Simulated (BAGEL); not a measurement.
# C5H7N (1-methylpyrrole) at PBE0/6-31G(d) (density fitting with cc-pvqz-jkfit, spherical functions)

What is the energy change on altering one bond length of C5H7N (1-methylpyrrole) at PBE0/6-31G* (density fitting with cc-pvqz-jkfit, spherical functions)? 

Program for the calculation: BAGEL 1.2.2.

**1. The molecule**

C5H7N has 13 atoms, charge 0, and is taken as a singlet. As SMILES, `Cn1cccc1`. Geometry: relaxed at PBE0-D4/def2-TZVP.

Bond lengths: C1–N2 1.438 Å, N2–C3 1.364 Å, C3–C4 1.372 Å, C4–C5 1.415 Å, N2–C6 1.364 Å, C5–C6 1.372 Å, C1–H7 1.094 Å, C1–H8 1.090 Å, C1–H9 1.090 Å, C3–H10 1.079 Å, C4–H11 1.079 Å, C5–H12 1.079 Å, C6–H13 1.079 Å. Some angles: C1–N2–C3 125.4°, C1–N2–C6 125.4°, C3–N2–C6 109.1°, N2–C3–C4 108.3°, C3–C4–C5 107.1°, C4–C5–C6 107.1°, N2–C6–C5 108.3°, N2–C1–H7 111.6°, N2–C1–H8 109.7°, N2–C1–H9 109.7°.

**2. The energy at PBE0/6-31G(d) (density fitting with cc-pvqz-jkfit, spherical functions)**

Input file job.json:

```json
{ "bagel": [

{
  "title": "molecule",
  "basis": "6-31gs.json",
  "df_basis": "cc-pvqz-jkfit",
  "angstrom": true,
  "geometry": [
    { "atom": "C", "xyz": [      -0.253030,      -0.788910,       1.668190 ] },
    { "atom": "N", "xyz": [      -0.099940,      -0.191970,       0.369000 ] },
    { "atom": "C", "xyz": [       0.417730,      -0.813460,      -0.728880 ] },
    { "atom": "C", "xyz": [       0.493770,       0.102360,      -1.747980 ] },
    { "atom": "C", "xyz": [       0.006530,       1.329920,      -1.241370 ] },
    { "atom": "C", "xyz": [      -0.347560,       1.114540,       0.066800 ] },
    { "atom": "H", "xyz": [       0.652770,      -0.679760,       2.271750 ] },
    { "atom": "H", "xyz": [      -0.476170,      -1.850750,       1.560710 ] },
    { "atom": "H", "xyz": [      -1.083070,      -0.316370,       2.194080 ] },
    { "atom": "H", "xyz": [       0.686670,      -1.857600,      -0.695800 ] },
    { "atom": "H", "xyz": [       0.847980,      -0.093640,      -2.747810 ] },
    { "atom": "H", "xyz": [      -0.087130,       2.262390,      -1.775470 ] },
    { "atom": "H", "xyz": [      -0.758550,       1.783240,       0.806770 ] }
  ]
},

{
  "title": "ks",
  "xc_func": "pbe0"
},

{
  "title": "print",
  "file": "orbitals.molden",
  "orbitals": true
}

]}
```

The basis set 6-31G* is read from a file made from the Basis Set Exchange's data (not shown).

Command:

```sh
$ BAGEL_NUM_THREADS=1 BAGEL job.json > job.out
```

What it wrote:

```text
* using 1 threads per process

  ===============================================================
  ===============================================================

  *** Geometry ***

  { "atom" : "C", "xyz" : [     -0.478157,     -1.490824,      3.152422 ] },
  { "atom" : "N", "xyz" : [     -0.188859,     -0.362771,      0.697309 ] },
  { "atom" : "C", "xyz" : [      0.789395,     -1.537217,     -1.377384 ] },
  { "atom" : "C", "xyz" : [      0.933090,      0.193432,     -3.303203 ] },
  { "atom" : "C", "xyz" : [      0.012340,      2.513185,     -2.345849 ] },
  { "atom" : "C", "xyz" : [     -0.656793,      2.106175,      0.126234 ] },
  { "atom" : "H", "xyz" : [      1.233557,     -1.284560,      4.292985 ] },
  { "atom" : "H", "xyz" : [     -0.899831,     -3.497411,      2.949314 ] },
  { "atom" : "H", "xyz" : [     -2.046706,     -0.597853,      4.146210 ] },
  { "atom" : "H", "xyz" : [      1.297618,     -3.510355,     -1.314871 ] },
  { "atom" : "H", "xyz" : [      1.602450,     -0.176954,     -5.192608 ] },
  { "atom" : "H", "xyz" : [     -0.164652,      4.275297,     -3.355152 ] },
  { "atom" : "H", "xyz" : [     -1.433452,      3.369835,      1.524574 ] },

  Number of auxiliary basis functions:      993

  Since a DF basis is specified, we compute 2- and 3-index integrals:
    o Being stored without compression. Storage requirement is 0.076 GB

  Number of basis functions:       98
  Number of electrons      :       44

    * METHOD: MOLECULE                             1.36

  *** Kohn-Sham DFT ***

    * Removing 27780 points whose weight is below 1.00e-10
    * Grid points: 165998

  === Nuclear Repulsion ===
   224.9746825421

       - DIIS with orbital gradients will be used.

  === KS iteration (pbe0 / 6-31gs.json) ===
      0       -196.10239398          0.18516754           0.70
      1       -165.07944221          0.14269038           0.68
      2       -195.06729750          0.18443439           0.68
      3       -226.29331439          0.11746483           0.68
      4       -230.13682519          0.11161018           0.68
      5       -248.07757387          0.04522959           0.68
      6       -248.57674473          0.03047870           0.69
      7       -249.14157832          0.00796857           0.69
      8       -249.14965331          0.00660846           0.69
      9       -249.17263210          0.00261787           0.69
     10       -249.17677085          0.00030869           0.69
     11       -249.17683472          0.00008963           0.68
     12       -249.17683979          0.00001908           0.67
     13       -249.17683997          0.00000613           0.67
     14       -249.17683998          0.00000320           0.67
     15       -249.17683999          0.00000096           0.67
     16       -249.17683999          0.00000024           0.67
     17       -249.17683999          0.00000013           0.68
     18       -249.17683999          0.00000004           0.68
     19       -249.17683999          0.00000002           0.68
     20       -249.17683999          0.00000000           0.68
    * SCF iteration converged.

    * Permanent dipole moment:
           (    0.119879,     0.356049,    -0.747542) a.u.

    * METHOD: KS                                  15.62

    * METHOD: PRINT                                0.03

  ===============================================================
```

It took 17 s on 1 thread of Arm Neoverse V1, shared host; peak memory 0.75 GiB.

**3. The distorted shape, same level**

Input file input.json:

```json
{ "bagel": [

{
  "title": "molecule",
  "basis": "6-31gs.json",
  "df_basis": "cc-pvqz-jkfit",
  "angstrom": true,
  "geometry": [
    { "atom": "C", "xyz": [      -0.219558,      -0.629628,       1.684313 ] },
    { "atom": "N", "xyz": [      -0.066468,      -0.032688,       0.385123 ] },
    { "atom": "C", "xyz": [       0.451202,      -0.654178,      -0.712757 ] },
    { "atom": "C", "xyz": [       0.527242,       0.261642,      -1.731857 ] },
    { "atom": "C", "xyz": [       0.040002,       1.489202,      -1.225247 ] },
    { "atom": "C", "xyz": [      -0.314088,       1.273822,       0.082923 ] },
    { "atom": "H", "xyz": [       0.686242,      -0.520478,       2.287873 ] },
    { "atom": "H", "xyz": [      -0.476170,      -1.850750,       1.560710 ] },
    { "atom": "H", "xyz": [      -1.049598,      -0.157088,       2.210203 ] },
    { "atom": "H", "xyz": [       0.720142,      -1.698318,      -0.679677 ] },
    { "atom": "H", "xyz": [       0.881452,       0.065642,      -2.731687 ] },
    { "atom": "H", "xyz": [      -0.053658,       2.421672,      -1.759347 ] },
    { "atom": "H", "xyz": [      -0.725078,       1.942522,       0.822893 ] }
  ]
},

{
  "title": "ks",
  "xc_func": "pbe0"
},

{
  "title": "print",
  "file": "orbitals.molden",
  "orbitals": true
}

]}
```

The basis set 6-31G* is read from a file made from the Basis Set Exchange's data (not shown).

Command:

```sh
$ BAGEL_NUM_THREADS=1 BAGEL input.json > input.out
```

What it wrote:

```text
* using 1 threads per process

  ===============================================================
  ===============================================================

  *** Geometry ***

  { "atom" : "C", "xyz" : [     -0.414904,     -1.189824,      3.182890 ] },
  { "atom" : "N", "xyz" : [     -0.125606,     -0.061771,      0.727777 ] },
  { "atom" : "C", "xyz" : [      0.852648,     -1.236217,     -1.346916 ] },
  { "atom" : "C", "xyz" : [      0.996343,      0.494432,     -3.272735 ] },
  { "atom" : "C", "xyz" : [      0.075593,      2.814184,     -2.315381 ] },
  { "atom" : "C", "xyz" : [     -0.593540,      2.407175,      0.156702 ] },
  { "atom" : "H", "xyz" : [      1.296809,     -0.983561,      4.323453 ] },
  { "atom" : "H", "xyz" : [     -0.899831,     -3.497411,      2.949314 ] },
  { "atom" : "H", "xyz" : [     -1.983453,     -0.296853,      4.176678 ] },
  { "atom" : "H", "xyz" : [      1.360871,     -3.209356,     -1.284403 ] },
  { "atom" : "H", "xyz" : [      1.665703,      0.124045,     -5.162140 ] },
  { "atom" : "H", "xyz" : [     -0.101399,      4.576297,     -3.324684 ] },
  { "atom" : "H", "xyz" : [     -1.370199,      3.670835,      1.555042 ] },

  Number of auxiliary basis functions:      993

  Since a DF basis is specified, we compute 2- and 3-index integrals:
    o Being stored without compression. Storage requirement is 0.076 GB

  Number of basis functions:       98
  Number of electrons      :       44

    * METHOD: MOLECULE                             1.38

  *** Kohn-Sham DFT ***

    * Removing 27555 points whose weight is below 1.00e-10
    * Grid points: 166223

  === Nuclear Repulsion ===
   224.3406596198

       - DIIS with orbital gradients will be used.

  === KS iteration (pbe0 / 6-31gs.json) ===
      0       -195.74009829          0.18560288           0.71
      1       -165.49363682          0.14211959           0.68
      2       -195.37388891          0.18420036           0.68
      3       -226.46572634          0.11736342           0.68
      4       -230.25911473          0.11132339           0.69
      5       -248.00950568          0.04605397           0.70
      6       -248.52070254          0.03153523           0.70
      7       -249.13396042          0.00751331           0.68
      8       -249.14111781          0.00615478           0.68
      9       -249.16083336          0.00253725           0.68
     10       -249.16474378          0.00030400           0.68
     11       -249.16480290          0.00010346           0.69
     12       -249.16480898          0.00003496           0.70
     13       -249.16480954          0.00001956           0.71
     14       -249.16480979          0.00000404           0.72
     15       -249.16480980          0.00000186           0.72
     16       -249.16480980          0.00000023           0.70
     17       -249.16480980          0.00000016           0.70
     18       -249.16480980          0.00000006           0.69
     19       -249.16480980          0.00000002           0.70
     20       -249.16480980          0.00000002           0.71
     21       -249.16480980          0.00000001           0.72
    * SCF iteration converged.

    * Permanent dipole moment:
           (    0.107147,     0.311008,    -0.727941) a.u.

    * METHOD: KS                                  16.65

    * METHOD: PRINT                                0.02

  ===============================================================
```

It took 18 s on 1 thread of Arm Neoverse V1, shared host; peak memory 0.75 GiB.

**4. Outcome**

Level: PBE0/6-31G* (density fitting with cc-pvqz-jkfit, spherical functions).

| quantity | value |
| --- | --- |
| first shape: total energy | -249.17684 Eh |
| first shape: dipole moment | 2.13 D |
| first shape: HOMO energy | -5.70 eV |
| first shape: LUMO energy | 1.54 eV |
| first shape: HOMO–LUMO gap | 7.24 eV |
| distorted shape: total energy | -249.16481 Eh |
| distorted shape: dipole moment | 2.03 D |
| distorted shape: HOMO energy | -5.72 eV |
| distorted shape: LUMO energy | 1.45 eV |
| distorted shape: HOMO–LUMO gap | 7.17 eV |
| energy change with the C1–H8 bond stretched from 1.090 to 1.254 Å | 0.327 eV |

**Reading.** With the C1–H8 bond stretched from 1.090 to 1.254 Å the energy rises by 0.33 eV (7.5 kcal/mol). The first shape isn't relaxed at this level, so the change isn't measured from a minimum.
